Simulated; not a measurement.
# C₂H₆O₃S: a spread of methods, bases and states

Computed with an electronic-structure code, Gaussian basis. Level: the settings change from run to run.

### Step 1. The geometry

An earlier PBE0-D4/def2-TZVP relaxation fixed the geometry.

SMILES `COS(=O)OC`, 12 atoms, charge 0, spin multiplicity 1.

Atoms are counted from 1 here; the program's logs count them from 0.

Bond lengths: C1–O2 1.424 Å, C1–H7 1.089 Å, C1–H8 1.093 Å, C1–H9 1.094 Å, O2–S3 1.631 Å, S3–O4 1.441 Å, S3–O5 1.613 Å, O5–C6 1.432 Å, C6–H10 1.090 Å, C6–H11 1.092 Å, C6–H12 1.088 Å. Angles: O2–C1–H7 106.4°, O2–C1–H8 110.8°, O2–C1–H9 111.3°, H7–C1–H8 109.8°, H7–C1–H9 109.2°, H8–C1–H9 109.2°, C1–O2–S3 114.5°, O2–S3–O4 102.7°, O2–S3–O5 99.5°, O4–S3–O5 108.6°, S3–O5–C6 117.3°, O5–C6–H10 110.3°, O5–C6–H11 110.6°, O5–C6–H12 105.7°, H10–C6–H11 109.7°, H10–C6–H12 110.3°, H11–C6–H12 110.1°.

### Step 2. CAM-B3LYP/6-31G*

Options: multiplicity 3, D3(BJ) with three-body dispersion, the search for lower states set to full.

Input file in.yaml:

```yaml
crystal:
  periodic: [false, false, false]
  atoms:
    - {symbol: C, position_ang: [-1.140143, -1.449724, 0.684707]}
    - {symbol: O, position_ang: [-0.336644, -1.162079, -0.455252]}
    - {symbol: S, position_ang: [1.199876, -0.737445, -0.110411]}
    - {symbol: O, position_ang: [1.784984, -0.579494, -1.417942]}
    - {symbol: O, position_ang: [0.937176, 0.725110, 0.517107]}
    - {symbol: C, position_ang: [0.488350, 1.752366, -0.374541]}
    - {symbol: H, position_ang: [-2.000424, -2.009473, 0.321957]}
    - {symbol: H, position_ang: [-1.474682, -0.528080, 1.166883]}
    - {symbol: H, position_ang: [-0.594626, -2.058796, 1.412036]}
    - {symbol: H, position_ang: [1.183457, 1.862002, -1.206877]}
    - {symbol: H, position_ang: [-0.508063, 1.521186, -0.755525]}
    - {symbol: H, position_ang: [0.460730, 2.664428, 0.217858]}
basis:
  gaussian: {orbitals: "6-31G*"}
magnetization: {spin_polarized: true, initial_magnetization: 2}
hamiltonian: {xc: {name: CAM-B3LYP}, dispersion: d3bjatm}
scf: {lower_state_search: full}
output: {forces: true}
```

The run is started by

```sh
$ dft run in.yaml --threads 4 --pin off --events-out ev --progress --plain --max-ram 10444MiB
```

**Question.** How long does this run take on 4 threads of Arm Neoverse V1, shared host, and how much memory does it need?

About 28 s, with a peak of 0.42 GiB.
